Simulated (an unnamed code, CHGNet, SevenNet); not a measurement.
1T (CdI2-type) VSe2: properties by level of theory

| level (code) | lattice constant a (Å) | lattice parameter c (Å) |
|---|---|---|
| CHGNet-r²SCAN (CHGNet) | 3.425 | 6.304 |
| SevenNet-0 (SevenNet) | (withheld) | (withheld) |
| PBEsol (unnamed code) | 3.275 | (withheld) |
| r²SCAN-D4 (unnamed code) | 3.334 | 6.275 |

Task: Complete the blanks.

Result: 
- SevenNet-0 (SevenNet), lattice constant a (Å): 3.352
- SevenNet-0 (SevenNet), lattice parameter c (Å): 6.558
- PBEsol (unnamed code), lattice parameter c (Å): 6.165

Caveats: the cell comes from a level without a dispersion term, which matters for the spacing of layers, chains or molecules (PBEsol). The unnamed code's density-functional and Hartree–Fock values are scalar-relativistic unless marked +SOC, with PAW data made under PBE.

Computed values are for the static lattice. The PBEsol and r²SCAN-D4 cells are for the non-magnetic state; a ferromagnetic state, which density functionals can favour in this compound and which would change the cell, was not tried.
